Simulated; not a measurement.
Reaction: CH4O (methanol, SMILES CO) → CH3 (SMILES [CH3], doublet) + HO (SMILES [OH], doublet) (the C-O bond breaks)
Each species at its own B3LYP-D3(BJ)/def2-TZVP minimum.

Wanted: bond dissociation energy (enthalpy at 298 K, B3LYP-D3(BJ) rigid-rotor harmonic-oscillator terms), in kcal/mol. Open shells are spin-unrestricted; no spin-orbit coupling. CBS(X,Y): correlation extrapolated as X^-3, Hartree-Fock from the larger set (Q,5: extrapolated as (X+1)exp(-9√X)). A bracket is a step between two methods taken in the basis named. Functionals run without relativity, which enters their misses. 'core' is core correlation in cc-pwCVTZ, 'X2C' scalar relativity in cc-pVTZ-DK, both at CCSD(T).

CCSD(T)/CBS(cc-pVQZ,cc-pV5Z) + [CCSDT(Q) - CCSD(T)]/cc-pVTZ + core + X2C gives 92.1 kcal/mol.

Task: How far off this value is PBE/def2-TZVPD, in which direction, and which of these levels come nearer: PBE0/def2-TZVPD, wB97M-V/def2-TZVPD, CCSD(T)/CBS(cc-pVQZ,cc-pV5Z) + core + X2C?

Result: PBE gives 93.9 kcal/mol, 1.8 kcal/mol above it. Differences of the others: PBE0/def2-TZVPD -2.6; wB97M-V/def2-TZVPD 0.0; CCSD(T)/CBS(cc-pVQZ,cc-pV5Z) + core + X2C 0.2 kcal/mol. Nearer than PBE: wB97M-V/def2-TZVPD, CCSD(T)/CBS(cc-pVQZ,cc-pV5Z) + core + X2C.
